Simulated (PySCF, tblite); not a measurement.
**CH₂O₂Se, a complex of two parts: NMR shifts, interaction energy, infrared bands, spin-spin couplings and core binding energies**

What NMR shifts, interaction energy, infrared bands, spin-spin couplings and core binding energies should one expect for `[SeH2]` with `O=C=O`?

Programs: tblite 0.8.0 and PySCF 2.14.0. All values are calculated, for the isolated system unless a continuum is named. Atoms count from 0, parts from 1.

### Step 1. Starting point

6 atoms, charge 0, multiplicity 1; geometry: rigid parts in contact. Parts: 1 = atoms 0–2, `[SeH2]`, charge 0; 2 = atoms 3–5, `O=C=O`, charge 0.

### Step 2. Docking the parts with GFN2-xTB

Job settings and geometry (Å):

```
{"job": {"kind": "dock", "xc": "GFN2-xTB", "basis": "xTB"}, "charge": 0, "multiplicity": 1, "parts": [{"atoms": "0-2", "charge": 0, "multiplicity": 1}, {"atoms": "3-5", "charge": 0, "multiplicity": 1}]}
Se    -0.001843     0.669472    -0.009248
H      1.029521    -0.331922     0.009293
H     -1.027678    -0.337550    -0.000046
O      0.907241     3.057528     2.292896
C     -0.220828     2.875687     2.246089
O     -1.348966     2.693853     2.199218
```

Method: GFN2-xTB search for minima from random contacts, gas phase.

Launch:

```
> OMP_NUM_THREADS=1 python cluster_run.py task.json out
```

This one command runs all jobs of the session in turn.

The program printed:

```text
step      E/eV     max force
  0    -394.31643    0.083
  1    -394.31642    0.192
  2    -394.31654    0.079
  3    -394.31664    0.062
  4    -394.31677    0.061
  5    -394.31710    0.083
  6    -394.31736    0.115
  7    -394.31819    0.175
  8    -394.31922    0.181
  9    -394.32038    0.103
 10    -394.32105    0.074
 11    -394.32129    0.041
 12    -394.32138    0.035
 13    -394.32147    0.047
 14    -394.32159    0.061
 15    -394.32181    0.066
 16    -394.32217    0.050
 17    -394.32259    0.052
 18    -394.32328    0.079
 19    -394.32430    0.126
 20    -394.32500    0.110
 21    -394.32606    0.096
 22    -394.32702    0.217
 23    -394.32827    0.179
 24    -394.33005    0.175
 25    -394.33229    0.154
 26    -394.33363    0.101
 27    -394.33318    0.314
 28    -394.33528    0.081
 29    -394.33580    0.063
 30    -394.33635    0.125
 31    -394.33669    0.029
 32    -394.33679    0.017
 33    -394.33687    0.021
 34    -394.33689    0.014

distinct minima (kcal/mol above the one taken): 0.00 -1.48
by PBE0-D3(BJ)/def2-SVP single points: 0.00 0.54
binding energy -2.364 kcal/mol
```

Along the way: (not every step is listed)

```
step  energy from step 0 (eV)  largest force (eV/Å)
   0                   0.0000                0.0830
   1                   0.0000                0.1915
   2                  -0.0001                0.0783
   3                  -0.0002                0.0620
   4                  -0.0003                0.0611
   5                  -0.0007                0.0825
   6                  -0.0009                0.1148
   7                  -0.0018                0.1747
   8                  -0.0028                0.1810
  10                  -0.0046                0.0747
  12                  -0.0049                0.0351
  14                  -0.0052                0.0608
  16                  -0.0057                0.0505
  18                  -0.0068                0.0789
  20                  -0.0086                0.1096
  22                  -0.0106                0.2166
  24                  -0.0136                0.1754
  26                  -0.0172                0.1015
  28                  -0.0188                0.0819
  29                  -0.0194                0.0638
  30                  -0.0199                0.1248
  31                  -0.0203                0.0287
  32                  -0.0204                0.0164
  33                  -0.0204                0.0210
  34                  -0.0205                0.0137
```

Distances of close pairs at the start and the end, largest changes first:

```
  bond  before (Å)  after (Å)  change (Å)
 C4–O5       1.144      1.144      +0.001
Se0–H2       1.438      1.437      -0.001
Se0–H1       1.438      1.438      +0.000
 O3–C4       1.144      1.143      -0.000
```

Contacts between the parts in the structure taken on (a selection, picked against the atoms' radii; other short pairs can be missing):

```
   atoms  distance (Å)  kind (by distance and angle)  angle (°)
Se0···C4          3.14  inside the van der Waals sum          –
```

Minima and a leading contact of each: 0.00 kcal/mol, Se0···C4 3.14 Å (inside the van der Waals sum); -1.48 kcal/mol, Se0···O5 2.83 Å (chalcogen bond).

### Step 3. Relaxing the molecule at PBE0-D3(BJ)/def2-SVPD

Job settings and geometry (Å):

```
{"job": {"xc": "PBE0", "basis": "def2-SVPD", "d3": "d3bj", "grid": 2, "kind": "geom", "shake": 0.01}, "charge": 0, "multiplicity": 1, "parts": [{"atoms": "0-2", "charge": 0, "multiplicity": 1}, {"atoms": "3-5", "charge": 0, "multiplicity": 1}]}
Se     0.109244     0.417565     0.405729
H      1.001174    -0.392969    -0.331343
H     -1.052051    -0.303027    -0.112861
O      0.913601     3.161719     2.337768
C     -0.244739     2.951887     2.246544
O     -1.368739     2.759887     2.169275
```

The program printed:

```text
step   0  E = -2590.42733962  max force = 0.072846
step   1  E = -2590.43083612  max force = 0.005751
step   2  E = -2590.43099330  max force = 0.000505
step   3  E = -2590.43104039  max force = 0.001017
step   4  E = -2590.43112662  max force = 0.001247
step   5  E = -2590.43113932  max force = 0.000382
optimisation converged
```

Wall time 21 s (1 thread of Intel Xeon 6975P-C, shared host); peak memory 0.52 GiB.

The steps of the relaxation:

```
step  energy from step 0 (eV)  largest force component (eV/Å)
   0                   0.0000                          3.7459
   1                  -0.0951                          0.2957
   2                  -0.0994                          0.0260
   3                  -0.1007                          0.0523
   4                  -0.1030                          0.0641
   5                  -0.1034                          0.0196
```

Close pairs (by a distance rule), those that changed most:

```
  bond  before (Å)  after (Å)  change (Å)
Se0–H1       1.413      1.469      +0.056
 O3–C4       1.181      1.159      -0.021
 C4–O5       1.143      1.160      +0.017
Se0–H2       1.462      1.469      +0.007
```

The next job starts from the end point, and lists it.

```
                         at the end point                 value
  point group (found at 0.08 Å tolerance)                    C1
rotational constants (GHz, main isotopes)  11.254, 1.396, 1.242
                        dipole moment (D)                  0.90
```

Contacts at the end point (a selection, picked against the atoms' radii; other short pairs can be missing):

```
   atoms  distance (Å)  kind (by distance and angle)  angle (°)
Se0···C4          3.52     at van der Waals distance          –
```

Against the parts relaxed at this level the binding energy is -1.45 kcal/mol, without counterpoise.

### Step 4. Nuclear shieldings: PBE0/pcSseg-2

Job settings and geometry (Å):

```
{"job": {"kind": "nmr", "xc": "PBE0", "basis": "pcSseg-2"}, "charge": 0, "multiplicity": 1, "parts": [{"atoms": "0-2", "charge": 0, "multiplicity": 1}, {"atoms": "3-5", "charge": 0, "multiplicity": 1}]}
Se     0.121974     0.266958     0.318647
H      1.034168    -0.575452    -0.465976
H     -1.055625    -0.431202    -0.214116
O      0.889873     3.322725     2.442074
C     -0.246983     3.111039     2.357945
O     -1.384873     2.901062     2.276600
```

Level: GIAO PBE0/pcSseg-2 NMR shielding, non-relativistic, gas phase.

The program printed:

```text
coarse grid: 27816 points
cycle   1  E = -2590.8250268777  dE = -4.749e-01  |g| = 1.216e+00  |ddm| = 1.946e+00
cycle   2  E = -2590.5943107039  dE =  2.307e-01  |g| = 1.579e+00  |ddm| = 9.355e-01
cycle   3  E = -2590.9602406124  dE = -3.659e-01  |g| = 2.728e-01  |ddm| = 7.033e-01
cycle   4  E = -2590.9715729612  dE = -1.133e-02  |g| = 6.063e-02  |ddm| = 1.224e-01
cycle   5  E = -2590.9718307556  dE = -2.578e-04  |g| = 9.315e-03  |ddm| = 1.734e-02
cycle   6  E = -2590.9718358922  dE = -5.137e-06  |g| = 6.907e-03  |ddm| = 7.286e-03
cycle   7  E = -2590.9718442962  dE = -8.404e-06  |g| = 1.433e-03  |ddm| = 2.907e-03
final grid: 57448 points
cycle   8  E = -2590.9718456679  dE =  7.644e-07  |g| = 2.642e-03  |ddm| = 2.206e-03
cycle   9  E = -2590.9718411993  dE =  4.469e-06  |g| = 5.687e-03  |ddm| = 3.269e-03
cycle  10  E = -2590.9718467876  dE = -5.588e-06  |g| = 6.457e-04  |ddm| = 2.179e-03
cycle  11  E = -2590.9718468461  dE = -5.842e-08  |g| = 4.674e-05  |ddm| = 2.981e-04
cycle  12  E = -2590.9718468466  dE = -5.316e-10  |g| = 2.044e-05  |ddm| = 4.899e-05
converged SCF energy = -2590.9718468466

GIAO shielding tensors (ppm)
atom      isotropic    diamagn.    paramagn.     s11        s22        s33       span
  0 Se    2108.424    3003.085    -894.661   1803.956   1987.624   2533.693    729.737
  1 H       29.895      31.381      -1.486     21.049     24.353     44.283     23.234
  2 H       29.901      31.659      -1.758     20.946     24.733     44.024     23.078
  3 O      208.606     392.377    -183.771    103.232    111.866    410.721    307.489
  4 C       51.353     266.270    -214.917    -66.434    -63.324    283.816    350.250
  5 O      209.102     392.788    -183.685    104.326    114.377    408.604    304.277

== part 1 alone, relaxed ==
coarse grid: 12280 points
cycle   1  E = -2402.4864240494  dE = -1.118e+00  |g| = 8.696e-01  |ddm| = 1.266e+00
cycle   2  E = -2402.4934870122  dE = -7.063e-03  |g| = 5.781e-01  |ddm| = 2.877e-01
cycle   3  E = -2402.5063180701  dE = -1.283e-02  |g| = 9.460e-02  |ddm| = 1.302e-01
cycle   4  E = -2402.5067231532  dE = -4.051e-04  |g| = 1.570e-02  |ddm| = 3.828e-02
cycle   5  E = -2402.5067755621  dE = -5.241e-05  |g| = 1.797e-03  |ddm| = 1.532e-02
cycle   6  E = -2402.5067765522  dE = -9.901e-07  |g| = 2.571e-04  |ddm| = 1.539e-03
final grid: 23824 points
cycle   7  E = -2402.5067560814  dE = -1.219e-08  |g| = 2.277e-04  |ddm| = 4.947e-04
cycle   8  E = -2402.5067560839  dE = -2.427e-09  |g| = 2.603e-04  |ddm| = 2.801e-04
cycle   9  E = -2402.5067560893  dE = -5.469e-09  |g| = 2.130e-05  |ddm| = 1.038e-04
cycle  10  E = -2402.5067560895  dE = -1.114e-10  |g| = 1.995e-06  |ddm| = 1.812e-05
converged SCF energy = -2402.5067560895

GIAO shielding tensors (ppm)
atom      isotropic    diamagn.    paramagn.     s11        s22        s33       span
  0 Se    2111.871    2998.544    -886.673   1797.478   2002.171   2535.963    738.485
  1 H       30.035      29.136       0.898     21.444     24.661     43.999     22.555
  2 H       30.035      29.136       0.898     21.444     24.661     43.999     22.555

== part 2 alone, relaxed ==
coarse grid: 3264 points
cycle   1  E = -188.3429075711  dE =  6.333e-01  |g| = 8.453e-01  |ddm| = 1.477e+00
cycle   2  E = -188.1061521553  dE =  2.368e-01  |g| = 1.464e+00  |ddm| = 8.971e-01
cycle   3  E = -188.4686309216  dE = -3.625e-01  |g| = 2.589e-02  |ddm| = 6.033e-01
cycle   4  E = -188.4687293534  dE = -9.843e-05  |g| = 1.108e-02  |ddm| = 2.342e-02
cycle   5  E = -188.4687533189  dE = -2.397e-05  |g| = 1.885e-03  |ddm| = 8.352e-03
cycle   6  E = -188.4687538031  dE = -4.842e-07  |g| = 1.901e-04  |ddm| = 6.865e-04
final grid: 33624 points
cycle   7  E = -188.4643845933  dE = -9.298e-06  |g| = 9.559e-03  |ddm| = 2.217e-02
cycle   8  E = -188.4643571492  dE =  2.744e-05  |g| = 1.604e-02  |ddm| = 9.173e-03
cycle   9  E = -188.4643994944  dE = -4.235e-05  |g| = 2.514e-04  |ddm| = 6.005e-03
cycle  10  E = -188.4643995057  dE = -1.124e-08  |g| = 4.910e-05  |ddm| = 1.705e-04
cycle  11  E = -188.4643995060  dE = -3.460e-10  |g| = 2.698e-05  |ddm| = 4.193e-05
converged SCF energy = -188.4643995060

GIAO shielding tensors (ppm)
atom      isotropic    diamagn.    paramagn.     s11        s22        s33       span
  0 O      212.665     392.324    -179.659    111.765    111.765    414.467    302.702
  1 C       51.472     266.406    -214.934    -65.566    -65.566    285.549    351.116
  2 O      212.669     392.325    -179.656    111.769    111.770    414.468    302.698
```

Wall time 16 s (1 thread of Intel Xeon 6975P-C, shared host); peak memory 0.75 GiB.

No reference compound was run at this level, so shieldings alone are listed.

```
atoms             environment  σ (ppm)
   C4    carbon bonded to 2 O     51.4
   H1  hydrogen on a selenium    29.89
   H2  hydrogen on a selenium    29.90
  Se0  selenium bonded to 2 H     2108
   O3      oxygen bonded to C    208.6
   O5      oxygen bonded to C    209.1
```

Charges from the same density, by scheme (e):

```
atoms  Mulliken    IAO  Hirshfeld  ESP fit
  Se0     -0.16  -0.14      -0.05    -0.31
   O3     -0.26  -0.35      -0.17    -0.28
   C4      0.54   0.71       0.32     0.59
   O5     -0.27  -0.36      -0.17    -0.28
```

Mayer bond orders: O3–C4 2.10, C4–O5 2.09.

What binding changes (parts relaxed alone, same level, their own basis):

```
atom  σ alone (ppm)  σ in the cluster  shift on binding (ppm)
  O3         212.67            208.61                   +4.06
  O5         212.67            209.10                   +3.57
 Se0        2111.87           2108.42                   +3.45
  C4          51.47             51.35                   +0.12
  H1          30.03             29.89                   +0.14
  H2          30.03             29.90                   +0.13
```

### Step 5. Counterpoise and decomposition: wB97M-D3(BJ)/def2-TZVPD

Job settings and geometry (Å):

```
{"job": {"kind": "inter", "xc": "wB97M-D3(BJ)", "basis": "def2-TZVPD", "pairs": false}, "charge": 0, "multiplicity": 1, "parts": [{"atoms": "0-2", "charge": 0, "multiplicity": 1}, {"atoms": "3-5", "charge": 0, "multiplicity": 1}]}
Se     0.121974     0.266958     0.318647
H      1.034168    -0.575452    -0.465976
H     -1.055625    -0.431202    -0.214116
O      0.889873     3.322725     2.442074
C     -0.246983     3.111039     2.357945
O     -1.384873     2.901062     2.276600
```

Level: wB97M-D3(BJ)/def2-TZVPD interaction energy, counterpoise and uncorrected, gas phase.

The program printed:

```text
part 1, own basis, geometry of the cluster
coarse grid: 12280 points
cycle   1  E = -2402.7404259735  dE = -1.004e+00  |g| = 2.760e-01  |ddm| = 1.195e+00
cycle   2  E = -2402.7534286694  dE = -1.300e-02  |g| = 1.497e-01  |ddm| = 2.559e-01
cycle   3  E = -2402.7561113203  dE = -2.683e-03  |g| = 1.260e-02  |ddm| = 8.314e-02
cycle   4  E = -2402.7561769396  dE = -6.562e-05  |g| = 6.683e-03  |ddm| = 1.882e-02
cycle   5  E = -2402.7561887076  dE = -1.177e-05  |g| = 1.559e-03  |ddm| = 6.621e-03
cycle   6  E = -2402.7561899976  dE = -1.290e-06  |g| = 1.763e-04  |ddm| = 2.660e-03
final grid: 23824 points
cycle   7  E = -2402.7561502245  dE = -2.463e-08  |g| = 1.024e-04  |ddm| = 4.669e-04
cycle   8  E = -2402.7561502274  dE = -2.891e-09  |g| = 7.456e-05  |ddm| = 1.203e-04
cycle   9  E = -2402.7561502280  dE = -5.930e-10  |g| = 1.214e-05  |ddm| = 4.282e-05
converged SCF energy = -2402.7561502280

part 2, own basis, geometry of the cluster
coarse grid: 15544 points
cycle   1  E = -188.5651382765  dE =  6.318e-01  |g| = 8.900e-01  |ddm| = 1.626e+00
cycle   2  E = -188.5091755477  dE =  5.596e-02  |g| = 1.143e+00  |ddm| = 1.002e+00
cycle   3  E = -188.7157483754  dE = -2.066e-01  |g| = 3.926e-02  |ddm| = 4.978e-01
cycle   4  E = -188.7160309940  dE = -2.826e-04  |g| = 1.228e-02  |ddm| = 4.081e-02
cycle   5  E = -188.7160658281  dE = -3.483e-05  |g| = 2.714e-03  |ddm| = 8.077e-03
cycle   6  E = -188.7160680528  dE = -2.225e-06  |g| = 9.147e-04  |ddm| = 2.792e-03
final grid: 33624 points
cycle   7  E = -188.7160584178  dE =  6.086e-08  |g| = 1.293e-03  |ddm| = 1.225e-03
cycle   8  E = -188.7160580217  dE =  3.961e-07  |g| = 2.026e-03  |ddm| = 1.408e-03
cycle   9  E = -188.7160587018  dE = -6.801e-07  |g| = 4.226e-05  |ddm| = 8.597e-04
cycle  10  E = -188.7160587023  dE = -5.458e-10  |g| = 2.459e-05  |ddm| = 4.903e-05
converged SCF energy = -188.7160587023

part 1, own basis, relaxed alone
coarse grid: 12280 points
cycle   1  E = -2402.7404163402  dE = -1.005e+00  |g| = 2.759e-01  |ddm| = 1.194e+00
cycle   2  E = -2402.7534027536  dE = -1.299e-02  |g| = 1.498e-01  |ddm| = 2.560e-01
cycle   3  E = -2402.7561041932  dE = -2.701e-03  |g| = 1.249e-02  |ddm| = 8.330e-02
cycle   4  E = -2402.7561697879  dE = -6.559e-05  |g| = 6.638e-03  |ddm| = 1.882e-02
cycle   5  E = -2402.7561814449  dE = -1.166e-05  |g| = 1.574e-03  |ddm| = 6.590e-03
cycle   6  E = -2402.7561827514  dE = -1.307e-06  |g| = 1.776e-04  |ddm| = 2.673e-03
final grid: 23824 points
cycle   7  E = -2402.7561429189  dE = -2.494e-08  |g| = 8.120e-05  |ddm| = 4.635e-04
cycle   8  E = -2402.7561429216  dE = -2.646e-09  |g| = 5.219e-05  |ddm| = 1.024e-04
cycle   9  E = -2402.7561429220  dE = -4.111e-10  |g| = 1.228e-05  |ddm| = 3.529e-05
converged SCF energy = -2402.7561429220

part 2, own basis, relaxed alone
coarse grid: 15544 points
cycle   1  E = -188.5651169583  dE =  6.316e-01  |g| = 8.901e-01  |ddm| = 1.626e+00
cycle   2  E = -188.5091117969  dE =  5.601e-02  |g| = 1.144e+00  |ddm| = 1.002e+00
cycle   3  E = -188.7157501355  dE = -2.066e-01  |g| = 3.926e-02  |ddm| = 4.979e-01
cycle   4  E = -188.7160328341  dE = -2.827e-04  |g| = 1.227e-02  |ddm| = 4.081e-02
cycle   5  E = -188.7160677088  dE = -3.487e-05  |g| = 2.647e-03  |ddm| = 8.068e-03
cycle   6  E = -188.7160699850  dE = -2.276e-06  |g| = 4.306e-04  |ddm| = 2.752e-03
final grid: 33624 points
cycle   7  E = -188.7160589586  dE = -9.931e-08  |g| = 1.927e-04  |ddm| = 8.258e-04
cycle   8  E = -188.7160589682  dE = -9.553e-09  |g| = 1.469e-04  |ddm| = 1.923e-04
cycle   9  E = -188.7160589713  dE = -3.159e-09  |g| = 3.968e-05  |ddm| = 8.160e-05
cycle  10  E = -188.7160589718  dE = -5.024e-10  |g| = 1.805e-05  |ddm| = 3.496e-05
converged SCF energy = -188.7160589718

cluster
final grid: 57448 points
cycle   1  E = -2591.4725900751  dE = -5.338e-04  |g| = 8.345e-03  |ddm| = 2.418e-01
cycle   2  E = -2591.4726221369  dE = -3.206e-05  |g| = 4.134e-03  |ddm| = 3.424e-02
cycle   3  E = -2591.4726260883  dE = -3.951e-06  |g| = 2.579e-03  |ddm| = 5.365e-03
cycle   4  E = -2591.4726273605  dE = -1.272e-06  |g| = 1.007e-03  |ddm| = 2.607e-03
cycle   5  E = -2591.4726276088  dE = -2.483e-07  |g| = 2.489e-04  |ddm| = 1.296e-03
cycle   6  E = -2591.4726276190  dE = -1.023e-08  |g| = 5.079e-05  |ddm| = 1.997e-04
cycle   7  E = -2591.4726276201  dE = -1.131e-09  |g| = 2.797e-05  |ddm| = 1.708e-04
cycle   8  E = -2591.4726276203  dE = -1.528e-10  |g| = 3.687e-06  |ddm| = 3.636e-05
converged SCF energy = -2591.4726276203

part 1 in the basis of the cluster
final grid: 57448 points
cycle   1  E = -2402.7561931711  dE = -5.319e-05  |g| = 9.748e-04  |ddm| = 2.433e-01
cycle   2  E = -2402.7561937801  dE = -6.090e-07  |g| = 1.834e-04  |ddm| = 3.362e-02
cycle   3  E = -2402.7561938008  dE = -2.075e-08  |g| = 9.760e-05  |ddm| = 6.044e-03
cycle   4  E = -2402.7561938017  dE = -8.636e-10  |g| = 1.093e-05  |ddm| = 3.894e-04
converged SCF energy = -2402.7561938017

part 2 in the basis of the cluster
final grid: 57448 points
cycle   1  E = -188.7160792389  dE = -2.080e-05  |g| = 8.179e-04  |ddm| = 8.320e-02
cycle   2  E = -188.7160795675  dE = -3.286e-07  |g| = 1.200e-04  |ddm| = 1.067e-02
cycle   3  E = -188.7160795752  dE = -7.700e-09  |g| = 3.598e-05  |ddm| = 1.674e-03
cycle   4  E = -188.7160795754  dE = -1.948e-10  |g| = 1.230e-05  |ddm| = 2.969e-05
converged SCF energy = -188.7160795754

Interaction energy (kcal/mol)
  counterpoise       -1.033
  uncorrected        -1.080
  dispersion part    -0.811
  deformation        -0.004
  binding            -1.037

Decomposition of the uncorrected value (kcal/mol)
  electrostatic      -1.046
  Pauli               1.135
  orbital            -0.359
  dispersion         -0.811

Charge of each part in the cluster: 0.001 -0.001
```

Wall time 21 s (1 thread of Intel Xeon 6975P-C, shared host); peak memory 0.64 GiB.

Contacts at this geometry (a selection, picked against the atoms' radii; other short pairs can be missing):

```
   atoms  distance (Å)  kind (by distance and angle)  angle (°)
Se0···C4          3.52     at van der Waals distance          –
```

The decomposition goes in steps from the parts' own densities: electrostatics between them unchanged, then the rise on making their orbitals orthogonal (called Pauli here; it holds the exchange-correlation between the parts too, so it can be small or negative at long range), then orbital relaxation, then the dispersion term. Charges of the parts share the cluster's density out in proportion to the parts' own densities.

The SCF energies in the log hold no dispersion term; the tabulated energies do.

The parts:

```
part  SMILES  deformation (kcal/mol)  HOMO alone (eV)  charge in the cluster (e)
   1  [SeH2]                    0.00            -9.43                      0.001
   2   O=C=O                    0.00           -13.16                     -0.001
```

0.02 electrons are displaced on forming the cluster; the change lies nearest to Se0 40 %; H1, H2 about 15 % each; C4 12 %; O5 11 %.

(Continued in part 2 of 3.)
